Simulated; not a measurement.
Input file:

```yaml
crystal:
  periodic: [false, false, false]
  atoms:
    - {symbol: C, position_ang: [0.000000, 0.000000, 1.727200]}
    - {symbol: Si, position_ang: [0.000000, 0.000000, -0.108700]}
    - {symbol: O, position_ang: [0.000000, 0.000000, -1.618500]}
basis:
  gaussian: {orbitals: STO-3G}
magnetization: {spin_polarized: false}
correlation: {method: ccsdt_q, electrons: outside_noble_gas, diis_vectors: 4}
accuracy: high
```

```sh
$ dft run in.yaml --threads 1 --pin off --events-out ev --progress --plain --max-ram 2393MiB
```

The program prints:

```
326 factors; integrals over basis functions are off by at most 2.0e-8 eV
mean field evaluation 1: about -10784.4405 eV, gradient 3.4e1 eV
mean field evaluation 2: about -10784.4731 eV, gradient 3.4e1 eV
mean field evaluation 4: about -10789.2177 eV, gradient 3.1e0 eV
mean field evaluation 8: about -10789.2917 eV, gradient 1.3e-1 eV
mean field evaluation 16: about -10789.2893 eV, gradient 2.6e-8 eV
mean field evaluation 32: about -10789.2893 eV, gradient 3.7e-5 eV
mean field evaluation 64: about -10784.1950 eV, gradient 2.8e1 eV
mean field evaluation 96: about -10770.7820 eV, gradient 1.7e1 eV
mean field evaluation 128: about -10786.6778 eV, gradient 1.4e1 eV
mean field evaluation 160: about -10771.9609 eV, gradient 1.4e1 eV
mean field -10789.28926792 eV, -396.4990673532 hartree, gradient 2.6e-8 eV, S^2 0.000000; 5 other end points of the search recorded, 0 dependent functions left out; unrestricted orbitals would lower it
...
cycle  76  -6.31025262 eV  change   -2.1e-9 eV  update   3.3e-9
cycle  77  -6.31025262 eV  change    3.9e-9 eV  update   2.6e-9
cycle  78  -6.31025261 eV  change    4.7e-9 eV  update   2.0e-9
cycle  79  -6.31025261 eV  change   1.1e-10 eV  update   1.9e-9
cycle  80  -6.31025261 eV  change    1.1e-9 eV  update   1.7e-9
cycle  81  -6.31025261 eV  change    4.3e-9 eV  update   1.5e-9
cycle  82  -6.31025261 eV  change  -9.9e-11 eV  update   1.3e-9
cycle  83  -6.31025261 eV  change    1.7e-9 eV  update   1.2e-9
cycle  84  -6.31025261 eV  change    2.0e-9 eV  update  9.7e-10
cycle  85  -6.31025261 eV  change  -3.9e-10 eV  update  8.1e-10
perturbative correction -0.07543426 eV, -0.0027721578 hartree
Total energy: -10795.67495478 eV, -396.7337370170 hartree
```

Ran on 1 thread of Arm Neoverse V2, shared host: 1.3 s wall, 0.07 GiB peak host memory.
